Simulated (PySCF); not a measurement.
Lewis adducts of B(CH3)3. All species are isolated molecules in the gas phase. One relaxed conformer stands for each flexible species; it need not be the lowest. Strings in code marks are SMILES.

These are PySCF with M06-2X/def2-TZVP // B3LYP-D3(BJ)/def2-SVP values and carry that method's errors. All candidates: neutral, multiplicity 1. Excitations are Tamm–Dancoff values on a coarser integration grid. The basis has no diffuse functions, so Rydberg states are missing or too high.

```
Quantity               Value
-------------------  -------
HOMO–LUMO gap        9.88 eV
T1 excitation (TDA)  7.55 eV
dipole moment         4.47 D
```

Name which member has these values.
(A) `CN(C)C`
(B) [B(CH3)3(N(CH3)3)]
(C) `COC`
(D) `CC#N`

B, [B(CH3)3(N(CH3)3)]. The others give `CN(C)C`: 9.24 eV, 6.30 eV, 0.51 D; `COC`: 11.08 eV, 7.58 eV, 1.26 D; `CC#N`: 12.25 eV, 6.57 eV, 4.02 D
